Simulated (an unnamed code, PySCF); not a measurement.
Breaking the N1–H2 bond in NH3 (SMILES N) (multiplicity 1 held, fragments rigid). Energies count from the point at 1.014 Å.
Geometry at that point (charge 0, multiplicity 1):
```xyz
4

N      0.000    -0.001     0.112
H     -0.586    -0.737    -0.265
H     -0.349     0.878    -0.252
H      0.932    -0.134    -0.265
```

R- and RO- levels are restricted; in cc, def2 and unpolarised 6-31G sets they are followed outwards from rest. Active spaces are followed from a long bond inwards. Levels need not reach the same state.

Cores are frozen in the correlated methods. Rows in 6-31G* carry no dispersion term and start afresh at each structure (6-31G* with six Cartesian d functions).

Run with the unnamed code (Gaussian orbitals); PySCF for 6-31G* rows.

Task: Give the energy at R = 3.243 Å at the level FIC-MRCISD+Q on CASSCF(2,2)/cc-pVTZ.

Result: 4.85 eV

Task: Give the energy at R = 3.243 Å at the level R-r2SCAN/cc-pVTZ.

Result: 6.74 eV

Task: Predict the energy at R = 3.243 Å from R-B3LYP/6-31G*.

Result: 6.82 eV

Doubts at one or more of the structures used: a restricted determinant that unrestricted orbitals would lower (R-r2SCAN/cc-pVTZ, R-B3LYP/6-31G*).

The unnamed code is a program for electronic structure.
